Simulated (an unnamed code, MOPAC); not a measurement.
Gas-phase reaction in SMILES: CN (CH5N) [methanamine] -> C[NH-] + H+

Wanted: gas-phase deprotonation energy (enthalpy at 298 K), in kcal/mol. Set-up: no spin-orbit coupling; non-relativistic; dispersion terms only where a functional's name holds one; 6-31G* and kin with 6d, 5d where marked; frozen cores in correlated levels. Basis-set limits of correlation are two-point, X^-3; Hartree-Fock from the larger set. [CCSD(T)-MP2]/basis is that difference in the basis named. First-principles rows: single points at B3LYP-D3(BJ) geometries (unnamed code), with unscaled harmonic terms from B3LYP/6-31G* at its own minima. Semi-empirical rows: MOPAC heats of formation at their own minima for 298 K, the proton's as measured. Sets without +, aug- or the D of def2-TZVPD hold no diffuse functions, which anions need.

| species | coefficient | E at HF/6-31G* (unnamed code), Eh | E at PBE0/def2-TZVPD (unnamed code), Eh | H(298 K) - E, kcal/mol | heat of formation at AM1 (MOPAC), kcal/mol |
|---|---|---|---|---|---|
| CN (CH5N) | -1 | -95.20940 | -95.77884 | 43.14 | -7.41 |
| C[NH-] | +1 | -94.51573 | -95.11921 | 31.56 | 33.05 |
| H+ | +1 | 0.00000 | 0.00000 | 1.48 | 365.69 |

Coupled cluster (unnamed code) is a level with limits of its own, used here on species with T1 under 0.025 (0.045 for open shells) and stable references: RI-MP2/CBS(aug-cc-pVTZ,aug-cc-pVQZ)+[CCSD(T)-MP2]/aug-cc-pVTZ. Value to compare with, RI-MP2/CBS(aug-cc-pVTZ,aug-cc-pVQZ)+[CCSD(T)-MP2]/aug-cc-pVTZ (unnamed code): 402.1 kcal/mol. 1 Eh = 627.5095 kcal/mol.

Problem. Work the quantity out at each level, and compare with RI-MP2/CBS(aug-cc-pVTZ,aug-cc-pVQZ)+[CCSD(T)-MP2]/aug-cc-pVTZ (unnamed code).

Solution. 
- HF/6-31G*: the sum of coefficient times E is 0.69367 Eh, or 435.28 kcal/mol; the thermal terms add -10.10. Result: 425.2 kcal/mol. Its difference against RI-MP2/CBS(aug-cc-pVTZ,aug-cc-pVQZ)+[CCSD(T)-MP2]/aug-cc-pVTZ (unnamed code) is 23.1 kcal/mol.
- PBE0/def2-TZVPD: the sum of coefficient times E is 0.65963 Eh, or 413.92 kcal/mol; the thermal terms add -10.10. Result: 403.8 kcal/mol. Its difference against RI-MP2/CBS(aug-cc-pVTZ,aug-cc-pVQZ)+[CCSD(T)-MP2]/aug-cc-pVTZ (unnamed code) is 1.7 kcal/mol.
- AM1: the sum of coefficient times heat of formation is 406.15 kcal/mol; it needs no thermal term. Its difference against RI-MP2/CBS(aug-cc-pVTZ,aug-cc-pVQZ)+[CCSD(T)-MP2]/aug-cc-pVTZ (unnamed code) is 4.0 kcal/mol.
